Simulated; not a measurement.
Input for the program: R-B97M-V/def2-TZVPPD on CH2O (SMILES C=O). Files ending in .json are basis or fitting sets from the Basis Set Exchange.

Input:
```yaml
crystal:
  periodic: [false, false, false]
  atoms:
    - {symbol: C, position_ang: [-0.71125908, -0.22275921, 3.08357667]}
    - {symbol: O, position_ang: [0.26033522, -0.12736014, 3.77950468]}
    - {symbol: H, position_ang: [-1.03030176, -1.18913322, 2.64782842]}
    - {symbol: H, position_ang: [-1.34528253, 0.65055817, 2.83641514]}
basis:
  gaussian:
    orbitals: def2-TZVPPD.json
hamiltonian:
  xc: {name: B97M-V}
scf: {lower_state_search: off}
```

The log:

```
WARN dft: RAYON_NUM_THREADS=1 ignored (pool sized by the plan → 1); use --threads N
Functional definition: B97M-V
these checks for a lower state are left out or cut short: stability, starts, cluster_reference, orbital_swaps, neighbouring_geometries, increment
integrals: 0.02 GiB planned
476 factors; their error is unknown
mean field: 0.28 GiB planned
mean field evaluation 1: about -3113.2452 eV, gradient 4.1e1 eV
mean field evaluation 2: about -3103.5673 eV, gradient 8.1e1 eV
mean field evaluation 4: about -3116.4222 eV, gradient 2.8e0 eV
mean field evaluation 8: about -3116.4271 eV, gradient 8.0e-2 eV
mean field evaluation 16: about -3116.4272 eV, gradient 2.5e-6 eV
mean field -3116.42715757 eV, -114.5265856506 hartree, gradient 2.6e-6 eV, S^2 0.000000; 0 other end points of the search recorded, 0 dependent functions left out
reference -3116.42721204 eV, -114.5265876523 hartree; 8, 8 occupied and 103, 103 virtual orbitals, 476 factors
Total energy: -3116.42721204 eV, -114.5265876523 hartree
Checks for a lower state left out: stability, starts, cluster_reference, orbital_swaps, neighbouring_geometries, increment
```

The calculation finished and met its thresholds.

Cost: very roughly 1.8 core-seconds.
